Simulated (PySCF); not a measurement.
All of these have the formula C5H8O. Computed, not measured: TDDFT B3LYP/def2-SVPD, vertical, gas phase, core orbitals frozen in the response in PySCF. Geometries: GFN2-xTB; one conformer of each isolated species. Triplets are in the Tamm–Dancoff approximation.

Question: Rank by computed HOMO–LUMO gap, lowest first.
A. `C=C(C)C(C)=O`
B. `CC(=O)C1CC1`
C. `C=CO/C=C\C`
D. `C1C[C@@H]2O[C@@H]2C1`

Answer: A (5.22 eV), C (6.20 eV), B (6.34 eV), D (7.90 eV).

```csv
SMILES,gap (eV),first f ≥ 0.01 (nm),α (au),HOMO (eV),f (S1),S1 (eV),S1 mainly
C=C(C)C(C)=O,5.22,224,64.3,-7.06,0.000,3.66,H→L (98%)
C=CO/C=C\C,6.20,217,72.2,-6.04,0.020,5.71,H→L+2 (98%)
CC(=O)C1CC1,6.34,188,61.5,-7.03,0.000,4.54,H→L (99%)
C1C[C@@H]2O[C@@H]2C1,7.90,163,57.7,-7.37,0.005,7.05,H→L (98%)
```

H and L stand for HOMO and LUMO.

- `C=C(C)C(C)=O`: Löwdin shares by element: HOMO oxygen 63%, carbon 30% or more; LUMO carbon 62% or more, oxygen 20% (atoms not listed hold the other 17%).
- `C=CO/C=C\C`: Löwdin shares by element: HOMO carbon 55% or more, oxygen 22% (atoms not listed hold the other 24%); LUMO carbon 75% or more (atoms not listed hold the other 25%).
- `CC(=O)C1CC1`: S1 has the pattern of n→π* at C=O.
- `C1C[C@@H]2O[C@@H]2C1`: Löwdin shares by element: HOMO oxygen 56%, carbon 27% or more (atoms not listed hold the other 17%); LUMO carbon 32% or more, hydrogen 9% or more (atoms not listed hold the other 59%).

Time and hardware: 4 timed runs behind this (TDDFT B3LYP/def2-SVPD; inputs of 14 atoms) took 21 to 48 s of wall time each, on one thread of Arm Neoverse V1 (where recorded). Some hosts were shared, so the times are rough.
